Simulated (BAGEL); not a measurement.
# CH2F2O (SMILES OC(F)F): HF/6-311+G(d,p) (density fitting with qzvpp-jkfit)

What is the vertical electron affinity of CH2F2O at HF/6-311+G** (density fitting with qzvpp-jkfit)? 

The calculation is run with BAGEL 1.2.2.

6 further runs of the same task are left out: 4 that didn't finish, 2 set aside as unsound or not needed. Runs told in other sessions of the task aren't counted.

## Step 1: The structure to begin with

The species is CH2F2O (6 atoms), meant as a singlet with charge 0. As SMILES, `OC(F)F`. The coordinates come from a PBE0-D4/def2-TZVP relaxation. This is one conformer, not always the lowest.

Bond lengths: O1–C2 1.346 Å, C2–F3 1.355 Å, C2–F4 1.355 Å, O1–H5 0.966 Å, C2–H6 1.091 Å. Angles: O1–C2–F3 111.4°, O1–C2–F4 111.4°, F3–C2–F4 105.7°, O1–C2–H6 109.4°, F3–C2–H6 109.4°, F4–C2–H6 109.4°, C2–O1–H5 108.8°.

## Step 2: The energy at HF/6-311+G(d,p) (density fitting with qzvpp-jkfit)

The input, input.json:

```json
{ "bagel" : [

{
  "title" : "molecule",
  "basis" : "6-311+gss.json",
  "df_basis" : "qzvpp-jkfit",
  "angstrom" : "true",
  "geometry" : [
    { "atom" : "O", "xyz" : [    0.095100,    0.985600,   -0.438500 ] },
    { "atom" : "C", "xyz" : [    0.060600,   -0.137800,    0.302200 ] },
    { "atom" : "F", "xyz" : [    0.876300,   -1.092500,   -0.208200 ] },
    { "atom" : "F", "xyz" : [   -1.179700,   -0.684300,    0.315100 ] },
    { "atom" : "H", "xyz" : [   -0.176600,    0.772900,   -1.340300 ] },
    { "atom" : "H", "xyz" : [    0.366200,    0.092100,    1.323500 ] }
  ]
},
{
  "title" : "hf",
  "charge" : 0
},
{
  "title" : "print",
  "file" : "orbitals.molden",
  "orbitals" : "true"
}

]}
```

The basis set 6-311+G** is read from a file made from the Basis Set Exchange's data (not shown).

Started as:

```sh
$ BAGEL_NUM_THREADS=1 BAGEL input.json > input.out
```

The program printed:

```text
* using 1 threads per process

  ===============================================================
  ===============================================================

  *** Geometry ***

  { "atom" : "O", "xyz" : [      0.179713,      1.862514,     -0.828645 ] },
  { "atom" : "C", "xyz" : [      0.114517,     -0.260404,      0.571075 ] },
  { "atom" : "F", "xyz" : [      1.655967,     -2.064526,     -0.393441 ] },
  { "atom" : "F", "xyz" : [     -2.229310,     -1.293140,      0.595453 ] },
  { "atom" : "H", "xyz" : [     -0.333726,      1.460569,     -2.532800 ] },
  { "atom" : "H", "xyz" : [      0.692018,      0.174044,      2.501053 ] },

  Number of auxiliary basis functions:      342

  Since a DF basis is specified, we compute 2- and 3-index integrals:
    o Being stored without compression. Storage requirement is 0.027 GB

  Number of basis functions:      100
  Number of electrons      :       34

    * METHOD: MOLECULE                             0.11

  *** RHF ***

  === Nuclear Repulsion ===
   134.9883544269

      * DIIS with orbital gradients will be used.

  === RHF iteration (6-311+gss.json) ===
      0       -312.52250354          0.03389847           0.03
      1       -312.75977356          0.02187177           0.03
      2       -312.87442375          0.00190416           0.03
      3       -312.87651941          0.00059874           0.03
      4       -312.87666872          0.00016900           0.03
      5       -312.87668771          0.00007151           0.03
      6       -312.87668965          0.00002541           0.03
      7       -312.87668996          0.00000375           0.03
      8       -312.87668996          0.00000180           0.03
      9       -312.87668996          0.00000053           0.03
     10       -312.87668996          0.00000015           0.03
     11       -312.87668996          0.00000007           0.03
     12       -312.87668996          0.00000003           0.03
     13       -312.87668996          0.00000001           0.03
    * SCF iteration converged.

    * Permanent dipole moment:
           (   -0.039408,    -0.312808,     0.088902) a.u.

    * METHOD: HF                                   0.58

    * METHOD: PRINT                                0.02

  ===============================================================
```

Run time: 0.84 s. Hardware: 1 thread of Arm Neoverse V2, shared host.

## Step 3: The doublet anion at the same level

The input, input.json:

```json
{ "bagel": [

{
  "title": "molecule",
  "basis": "6-311+gss.json",
  "df_basis": "qzvpp-jkfit",
  "angstrom": true,
  "geometry": [
    { "atom": "O", "xyz": [       0.095100,       0.985600,      -0.438500 ] },
    { "atom": "C", "xyz": [       0.060600,      -0.137800,       0.302200 ] },
    { "atom": "F", "xyz": [       0.876300,      -1.092500,      -0.208200 ] },
    { "atom": "F", "xyz": [      -1.179700,      -0.684300,       0.315100 ] },
    { "atom": "H", "xyz": [      -0.176600,       0.772900,      -1.340300 ] },
    { "atom": "H", "xyz": [       0.366200,       0.092100,       1.323500 ] }
  ]
},

{ "title": "uhf", "charge": -1, "nopen": 1 },

{ "title": "print", "file": "orbitals.molden", "orbitals": true }

]}
```

The basis set 6-311+G** is read from a file made from the Basis Set Exchange's data (not shown).

Started as:

```sh
$ BAGEL_NUM_THREADS=1 BAGEL input.json > input.out
```

The program printed:

```text
* using 1 threads per process

  ===============================================================
  ===============================================================

  *** Geometry ***

  { "atom" : "O", "xyz" : [      0.179713,      1.862514,     -0.828645 ] },
  { "atom" : "C", "xyz" : [      0.114517,     -0.260404,      0.571075 ] },
  { "atom" : "F", "xyz" : [      1.655967,     -2.064526,     -0.393441 ] },
  { "atom" : "F", "xyz" : [     -2.229310,     -1.293140,      0.595453 ] },
  { "atom" : "H", "xyz" : [     -0.333726,      1.460569,     -2.532800 ] },
  { "atom" : "H", "xyz" : [      0.692018,      0.174044,      2.501053 ] },

  Number of auxiliary basis functions:      342

  Since a DF basis is specified, we compute 2- and 3-index integrals:
    o Being stored without compression. Storage requirement is 0.027 GB

  Number of basis functions:      100
  Number of electrons      :       34

    * METHOD: MOLECULE                             0.11

  *** Open-shell HF ***

  === Nuclear Repulsion ===
   134.9883544269

      * DIIS with orbital gradients will be used.

  === UHF iteration (6-311+gss.json) ===
      0       -312.21527268          0.07239811           0.07
      1       -312.57998089          0.05519350           0.08
      2       -312.72929731          0.03187949           0.08
      3       -312.79970314          0.00232252           0.08
      4       -312.80157356          0.00092953           0.08
      5       -312.80202607          0.00025615           0.08
      6       -312.80211854          0.00013702           0.08
      7       -312.80215276          0.00009228           0.08
      8       -312.80219764          0.00006340           0.07
      9       -312.80222964          0.00004977           0.07
     10       -312.80226861          0.00003117           0.07
     11       -312.80229036          0.00001813           0.07
     12       -312.80229608          0.00001021           0.08
     13       -312.80229718          0.00000492           0.07
     14       -312.80229738          0.00000346           0.07
     15       -312.80229755          0.00000233           0.08
     16       -312.80229767          0.00000164           0.08
     17       -312.80229769          0.00000101           0.08
     18       -312.80229770          0.00000036           0.07
     19       -312.80229770          0.00000011           0.07
     20       -312.80229770          0.00000005           0.07
     21       -312.80229770          0.00000005           0.07
     22       -312.80229770          0.00000004           0.07
     23       -312.80229770          0.00000003           0.07
     24       -312.80229770          0.00000001           0.08
     25       -312.80229770          0.00000001           0.08
    * SCF iteration converged.

    * S^2 (UHF) is 0.7505

    * Permanent dipole moment:
           (   -0.437766,     0.953507,    -2.463732) a.u.

    * METHOD: UHF                                  2.05

    * METHOD: PRINT                                0.02

  ===============================================================
```

Wall time 2.3 s (1 thread of Arm Neoverse V2, shared host).

## Step 4: What came out

At HF/6-311+G** (density fitting with qzvpp-jkfit):

```
                                         quantity          value
                     singlet CH2F2O: total energy  -312.87669 Eh
                    singlet CH2F2O: dipole moment         0.83 D
                      singlet CH2F2O: HOMO energy      -15.07 eV
                      singlet CH2F2O: LUMO energy        2.08 eV
                    singlet CH2F2O: HOMO–LUMO gap       17.16 eV
                      doublet anion: total energy  -312.80230 Eh
                              doublet anion: ⟨S²⟩          0.750
vertical electron affinity (to the doublet anion)      -2.024 eV
```

What this shows: The anion lies 2.02 eV (47 kcal/mol) above the neutral: the electron isn't bound at this level, and such a value depends on the basis. Hartree–Fock misses the correlation that binds many anions.
